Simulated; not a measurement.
Input for the program: R-B97M-V/def2-TZVPPD on C2H4 (SMILES C=C). Files ending in .json are basis or fitting sets from the Basis Set Exchange.

Input:
```yaml
crystal:
  periodic: [false, false, false]
  atoms:
    - {symbol: C, position_ang: [0.40678576, -0.52995071, 2.68810251]}
    - {symbol: C, position_ang: [-0.32636747, 0.56682734, 2.84589949]}
    - {symbol: H, position_ang: [-0.04773038, -1.50761008, 2.58250596]}
    - {symbol: H, position_ang: [1.48925765, -0.49251672, 2.66788410]}
    - {symbol: H, position_ang: [0.12838507, 1.54332740, 2.96080789]}
    - {symbol: H, position_ang: [-1.40858318, 0.52820626, 2.87544655]}
basis:
  gaussian:
    orbitals: def2-TZVPPD.json
hamiltonian:
  xc: {name: B97M-V}
scf: {lower_state_search: off}
```

The head of its log:

```
WARN dft: RAYON_NUM_THREADS=2 ignored (pool sized by the plan → 2); use --threads N
Functional definition: B97M-V
these checks for a lower state are left out or cut short: stability, starts, cluster_reference, orbital_swaps, neighbouring_geometries, increment
integrals: 0.03 GiB planned
584 factors; their error is unknown
mean field: 0.45 GiB planned
mean field evaluation 1: about -2133.5251 eV, gradient 4.8e1 eV
mean field evaluation 2: about -2129.3468 eV, gradient 6.1e1 eV
```

Question: Give the final energy of this run.

Answer: -78.6173 hartree.
